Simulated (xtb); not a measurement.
xtb input:

```bash
xtb mol.xyz --gfn 1 --sp --chrg -1 --uhf 0
```
mol.xyz:
```
6

O      1.18305207     0.34569777     0.00221414
C     -0.01560079     0.64877161    -0.00691488
C     -0.95954357    -0.64362375     0.00203245
H     -0.38234312    -1.58832861     0.01484689
H     -1.61996547    -0.59478565     0.87932223
H     -1.61124183    -0.61335505    -0.88258769
```

**Question.** Which total energy does the run end on?

**Answer.** -10.65318 Eh (GFN1-xTB).

It need not be the lowest isomer of its formula. Whether it binds its extra electron was not tested at this geometry.
